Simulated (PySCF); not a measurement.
Gas-phase reaction: 2 Al(CH3)2OH + 3 C2H4 = 2 Al + 2 C2H5OH + 2 C3H7 (i-propyl)

Method: PySCF energies plus ideal-gas RRHO corrections (1 bar). S°(298 K) at PBE0/def2-TZVP differs from the NASA 1993 table for C2H5OH (-11 J/mol/K); whether the harmonic model or the table's entry is off was not settled. † marks an energy on the PBE0/def2-TZVP geometry and frequencies; other levels use their own. 6-31G* has spherical d functions here. Open shells (unrestricted): Al (multiplicity 2, electronic degeneracy 6), C3H7 (i-propyl) (multiplicity 2); the rest are closed-shell singlets. Spin-orbit splitting is ignored; it lowers the true energy and changes the entropy of Al. B3LYP is the form with VWN-RPA correlation. No R ln 2 is added for the mirror-image form of C2H5OH. Methyl groups turn as free rotors in Al(CH3)2OH. Al(CH3)2OH: computed as isolated molecules; such fragments, hydroxides, amides, oligomers or adducts are transient or little studied in the gas. The harmonic model lacks anharmonicity and excited electronic states, which grow with temperature; levels with a mode under 35 cm⁻¹ are left out. Internal rotation in C2H5OH, C3H7 (i-propyl) is treated as a harmonic vibration of one conformer, which makes the entropy rough.

ΔH° and ΔS° at 298 K: B3LYP/6-31G* 816 kJ, 106 J/K; HF/6-31G* 650 kJ, 102 J/K; HF/def2-TZVP† 741 kJ, 109 J/K; M06-2X/def2-TZVP† 961 kJ, 109 J/K.

With the heat capacities included, give log10 K (1 bar) at 500, 600, 1200, 1400, 2500 K from B3LYP/6-31G*, HF/6-31G*, HF/def2-TZVP†, M06-2X/def2-TZVP†.


| T (K) | B3LYP/6-31G* | HF/6-31G* | HF/def2-TZVP† | M06-2X/def2-TZVP† |
|---|---|---|---|---|
| 500 | -79.8 | -62.7 | -71.8 | -94.7 |
| 600 | -65.7 | -51.4 | -59.0 | -78.1 |
| 1200 | -30.3 | -23.4 | -26.9 | -36.5 |
| 1400 | -25.2 | -19.3 | -22.3 | -30.5 |
| 2500 | -11.6 | -8.5 | -9.9 | -14.5 |
